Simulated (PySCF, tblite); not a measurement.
# C₃H₄N₂: changes of charge, electronic excitations, EPR parameters, part 3 of 3

tblite 0.8.0 and PySCF 2.14.0. Atoms count from 0. Earlier steps stand in the parts before.

## 24. Single point (C₃H₄N₂): TPSS/6-311+G** in acetonitrile

Geometry: PBE0-D3(BJ)/def2-SVP.

Job settings and geometry (Å):

```
{"job": {"kind": "sp", "xc": "TPSS", "basis": "6-311+G**", "grid": 2, "solvent": "acetonitrile"}, "charge": 0, "multiplicity": 1}
C      0.170137     1.000671     0.095251
C      1.221862     0.077468    -0.101919
N      0.769898    -1.164457    -0.206688
N     -0.547875    -1.053810    -0.080725
C     -0.968853     0.219150     0.102696
H      0.231686     2.079426     0.215355
H      2.291587     0.273251    -0.171268
H     -1.120378    -1.886296    -0.127865
H     -2.021380     0.467638     0.222223
```

Log:

```text
final grid: 77096 points
cycle   1  E = -226.3152022609  dE = -6.570e-04  |g| = 6.329e-02  |ddm| = 3.791e-01
cycle   2  E = -226.3109859659  dE =  4.216e-03  |g| = 1.488e-01  |ddm| = 2.463e-01
cycle   3  E = -226.3162171512  dE = -5.231e-03  |g| = 1.104e-02  |ddm| = 1.523e-01
cycle   4  E = -226.3162438440  dE = -2.669e-05  |g| = 4.433e-03  |ddm| = 1.217e-02
cycle   5  E = -226.3162474509  dE = -3.607e-06  |g| = 2.162e-03  |ddm| = 5.728e-03
cycle   6  E = -226.3162485296  dE = -1.079e-06  |g| = 3.165e-04  |ddm| = 1.788e-03
cycle   7  E = -226.3162485447  dE = -1.517e-08  |g| = 1.761e-04  |ddm| = 3.867e-04
cycle   8  E = -226.3162485524  dE = -7.674e-09  |g| = 1.630e-05  |ddm| = 1.421e-04
converged SCF energy = -226.3162485524
```

It took 4.6 s on 1 thread of AMD EPYC 7R13, shared host.

## 25. Single point (C₃H₄N₂+ (doublet), [CH]1C=N[NH+]=C1): TPSS/6-311+G** in acetonitrile

Geometry: PBE0-D3(BJ)/def2-SVP.

Job settings and geometry (Å):

```
{"job": {"kind": "sp", "xc": "TPSS", "basis": "6-311+G**", "grid": 2, "solvent": "acetonitrile"}, "charge": 1, "multiplicity": 2}
C      0.200727     1.031149     0.011661
C      1.257516     0.099544    -0.076543
N      0.796921    -1.133910    -0.089354
N     -0.576467    -1.030486    -0.005552
C     -1.000956     0.199961     0.055200
H      0.236683     2.121683     0.042391
H      2.330266     0.288441    -0.133204
H     -1.127630    -1.891287    -0.000317
H     -2.055262     0.480028     0.123712
```

Log:

```text
final grid: 77096 points
cycle   1  E = -226.0692014043  dE = -2.489e-04  |g| = 5.120e-02  |ddm| = 2.628e-01
cycle   2  E = -226.0615572894  dE =  7.644e-03  |g| = 1.354e-01  |ddm| = 1.896e-01
cycle   3  E = -226.0704099024  dE = -8.853e-03  |g| = 1.469e-02  |ddm| = 1.367e-01
cycle   4  E = -226.0705227515  dE = -1.128e-04  |g| = 1.932e-03  |ddm| = 1.243e-02
cycle   5  E = -226.0705253826  dE = -2.631e-06  |g| = 1.433e-03  |ddm| = 3.458e-03
cycle   6  E = -226.0705263722  dE = -9.896e-07  |g| = 1.336e-03  |ddm| = 2.184e-03
cycle   7  E = -226.0705273963  dE = -1.024e-06  |g| = 5.014e-04  |ddm| = 1.466e-03
cycle   8  E = -226.0705276813  dE = -2.851e-07  |g| = 2.485e-04  |ddm| = 1.383e-03
cycle   9  E = -226.0705277285  dE = -4.713e-08  |g| = 5.313e-05  |ddm| = 4.872e-04
cycle  10  E = -226.0705277315  dE = -3.046e-09  |g| = 1.676e-05  |ddm| = 1.247e-04
converged SCF energy = -226.0705277315
```

Wall time 9.3 s (1 thread of AMD EPYC 7R13, shared host).

## 26. Changes of charge: TPSS/6-311+G**

This step combines the energies above: geometries from PBE0-D3(BJ)/def2-SVP, zero-point and thermal terms from PBE0-D3(BJ)/def2-SVP.

Job settings and geometry (Å):

```
{"job": {"kind": "rx", "dirs": [1], "geom": {"xc": "PBE0", "basis": "def2-SVP", "d3": "d3bj", "grid": 1}, "hess": 1, "level": {"xc": "TPSS", "basis": "6-311+G**", "grid": 2, "solvents": ["acetonitrile"]}}, "charge": 0, "multiplicity": 1}
C      0.170137     1.000671     0.095251
C      1.221862     0.077468    -0.101919
N      0.769898    -1.164457    -0.206688
N     -0.547875    -1.053810    -0.080725
C     -0.968853     0.219150     0.102696
H      0.231686     2.079426     0.215355
H      2.291587     0.273251    -0.171268
H     -1.120378    -1.886296    -0.127865
H     -2.021380     0.467638     0.222223
```

Output (the driver's rows laid out field by field):

```text
ionisation and electron attachment, TPSS/6-311+G** // PBE0-D3(BJ)/def2-SVP

row 1
  change                  oxidation
  charge                  1
  multiplicity            2
  vertical_ev             9.3941
  vertical_s2             0.765
  formula                 C3H4N2
  smiles                  [CH]1C=N[NH+]=C1
  kept                    yes
  pieces                  1
  point_group             Cs
  adiabatic_electronic_ev 9.1485
  adiabatic_ev            9.0718
  free_energy_ev          9.0483
  s2                      0.765
  bonds_moved             0 4 1.381 1.462; 2 3 1.328 1.38; 3 4 1.353 1.303; 3 7 1.011 1.022
  spin_on                 0 C 0.544; 2 N 0.332; 4 C 0.263; 1 C -0.131
  charge_moved            0 C 0.22; 4 C 0.19; 2 N 0.186
  vertical_back_ev        8.9446
  relaxation_parent_ev    0.2039
  relaxation_ion_ev       0.2455
  reorganisation_ev       0.4494
  solution                solvent acetonitrile, absolute_potential_v 6.5862, solvation_parent_kj -30.34, solvation_ion_kj -267.9
```

It took 92 s on 1 thread of AMD EPYC 7R13, shared host.

Energy taken up on oxidation, or given off on reduction (eV; adiabatic with zero-point energy):

| change | product | vertical | adiabatic | free energy | reorganisation | ⟨S²⟩ |
| --- | --- | --- | --- | --- | --- | --- |
| oxidation (multiplicity 2) | [CH]1C=N[NH+]=C1 | 9.39 | 9.07 | 9.05 | 0.45 | 0.77 |

On oxidation to multiplicity 2 charge changes most on C0 (+0.22 e), C4 (+0.19 e), N2 (+0.19 e); the spin sits on C0 (0.54), N2 (0.33), C4 (0.26); the bond C0–C4 goes from 1.381 to 1.462 Å; the absolute potential is 6.59 V in acetonitrile.

## 27. Outcome

This closing draws on all 3 parts.

```
                                     quantity                                value
    strongest single infrared mode (GFN2-xTB)                  661 cm⁻¹, 48 km/mol
                 zero-point energy (GFN2-xTB)                        43.4 kcal/mol
                                  point group                                   Cs
         rotational constants (main isotopes)                 9.70, 9.49, 4.80 GHz
ionisation energy (wB97X-D3(BJ)/ma-def2-TZVP)  vertical 9.51 eV, adiabatic 9.19 eV
             lowest singlet (B3LYP/def2-SVPD)          6.60 eV (188 nm), f = 0.006
     brightest single state of those computed          state 5, 7.04 eV, f = 0.083
           ionisation energy (TPSS/6-311+G**)  vertical 9.39 eV, adiabatic 9.07 eV
```

All 21 modes are real, so the xTB geometry is a minimum. The strongest single mode, at 661 cm⁻¹, moves mainly H7 and N2. Unscaled tight-binding wavenumbers are off by several per cent, some by more. Its intensities can rank the bands wrongly. The optimisation took 2 steps and gained 0.031 eV; among the close pairs (by a distance rule), C1–H6 changed most, from 1.071 to 1.090 Å (PBE0/def2-SVP). At wB97X-D3(BJ)/ma-def2-TZVP, relaxation with the zero-point term after oxidation moves the energy taken up from 9.51 eV (vertical) to 9.19 eV (adiabatic, with zero-point energy). The lowest singlet, at 6.60 eV, is HOMO→LUMO+1 0.99 and is weak; of the 6 states computed, the strongest absorption comes from state 5 at 7.04 eV.
